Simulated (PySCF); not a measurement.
Gas-phase reaction: 6 CH3COOH → C3H4 (propyne) + 6 HCOOH + C3H8

Computed with PySCF and rigid-rotor harmonic-oscillator thermochemistry at 1 bar. Table values come from the NASA 1993 polynomials. † marks an energy on the PBE0/def2-TZVP geometry and frequencies; other levels use their own. MP2 freezes the core. 6-31G* has spherical d functions here. All species are closed-shell singlets. MP2 isn't extrapolated to the basis-set limit; its ΔH°(298 K) is 396.6 kJ in def2-SVP and 387.4 kJ in def2-TZVPP. The harmonic model lacks anharmonicity and excited electronic states, which grow with temperature; levels with a mode under 35 cm⁻¹ are left out. Internal rotation in CH3COOH, HCOOH, C3H8 is treated as a harmonic vibration of one conformer, which makes the entropy rough.

log10 K (1 bar standard state):

```json
[
 {"T (K)": "600", "table": "-18.5", "BLYP/def2-TZVP†": "-14.2", "HF/6-31G*": "-20.7", "M06-2X/def2-TZVP†": "-21.1", "MP2/def2-SVP†": "-20.3"},
 {"T (K)": "1000", "table": "-4.4", "BLYP/def2-TZVP†": "-3.3", "HF/6-31G*": "-6.7", "M06-2X/def2-TZVP†": "-7.4", "MP2/def2-SVP†": "-6.9"},
 {"T (K)": "1600", "table": "3.5", "BLYP/def2-TZVP†": "2.6", "HF/6-31G*": "0.8", "M06-2X/def2-TZVP†": "0.0", "MP2/def2-SVP†": "0.4"},
 {"T (K)": "1800", "table": "4.9", "BLYP/def2-TZVP†": "3.7", "HF/6-31G*": "2.2", "M06-2X/def2-TZVP†": "1.4", "MP2/def2-SVP†": "1.6"},
 {"T (K)": "2000", "table": "6.0", "BLYP/def2-TZVP†": "4.5", "HF/6-31G*": "3.2", "M06-2X/def2-TZVP†": "2.4", "MP2/def2-SVP†": "2.7"}
]
```
Ten kJ in ΔG° is worth 0.87 decades in K at 600 K and 0.26 at 2000 K.
